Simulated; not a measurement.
Species: C2H3F2, net charge 0, doublet state. SMILES: [CH2]C(F)F
Structure (B3LYP-D3(BJ)/def2-TZVP minimum search):
```xyz
7

C      1.3722     0.0569     0.2737
C     -0.0995    -0.0259     0.3238
F     -0.6671     1.0911    -0.2380
F     -0.5476    -1.1179    -0.3777
H      1.8531     1.0183     0.3687
H      1.9543    -0.8515     0.2505
H     -0.5116    -0.1122     1.3373
```
Charge 0, spin multiplicity 2.

Wanted: enthalpy of formation at 298 K, in kcal/mol. Set-up: six Cartesian d functions in 6-31G* and its kin unless marked 5d; spin-orbit terms left out; frozen cores in correlated levels; open shells spin-unrestricted; non-relativistic; dispersion terms only where a functional's name holds one. CBS(X,Y): correlation extrapolated as X^-3; Hartree-Fock from the larger set (for Q and 5 zeta extrapolated as (X+1)exp(-9√X)). First-principles rows: single points at B3LYP-D3(BJ) geometries, with unscaled harmonic terms from B3LYP/6-31G* at its own minima, enthalpies of formation by atomisation with measured atoms.

```
species     coefficient  E at PBE/6-31G*, Eh  E at wB97M-V/def2-TZVPD, Eh  H(298 K) - E, kcal/mol
----------  -----------  ----------------------------  ------------------------------------  ----------------------
[CH2]C(F)F           +1                    -277.32657                            -277.66751                   32.24
C atom               -2                     -37.78288                             -37.84643                       -
F atom               -2                     -99.61359                             -99.74647                       -
H atom               -3                      -0.49743                              -0.49411                       -
```

The atoms take no thermal term, since their enthalpies of formation at 0 K are used: the result is the sum of coefficient times E, plus the molecule's thermal term, plus number times (enthalpy of formation minus H(298) - H(0)) over the atoms. Measured values of the atoms (G2/97 table in ASE), kcal/mol:

```csv
atom,number,enthalpy of formation of the gas at 0 K,H(298) - H(0) of the element's standard state
C,2,169.98,0.25
F,2,18.47,1.05
H,3,51.63,1.01
```

Coupled cluster is a level with limits of its own, used here on species with T1 under 0.025 (0.045 for open shells) and stable references: CCSD(T)/CBS(cc-pVQZ,cc-pV5Z). Value to compare with, CCSD(T)/CBS(cc-pVQZ,cc-pV5Z): -66.5 kcal/mol. 1 Eh = 627.5095 kcal/mol.

Question: Work the quantity out at each level, and compare with CCSD(T)/CBS(cc-pVQZ,cc-pV5Z).

Answer: 
- PBE/6-31G*: the sum of coefficient times E is -1.04134 Eh, or -653.45 kcal/mol; the thermal terms add 32.24; the atoms' measured terms add 526.16. Result: -95.1 kcal/mol. Its difference against CCSD(T)/CBS(cc-pVQZ,cc-pV5Z) is -28.6 kcal/mol.
- wB97M-V/def2-TZVPD: the sum of coefficient times E is -0.99938 Eh, or -627.12 kcal/mol; the thermal terms add 32.24; the atoms' measured terms add 526.16. Result: -68.7 kcal/mol. Its difference against CCSD(T)/CBS(cc-pVQZ,cc-pV5Z) is -2.2 kcal/mol.
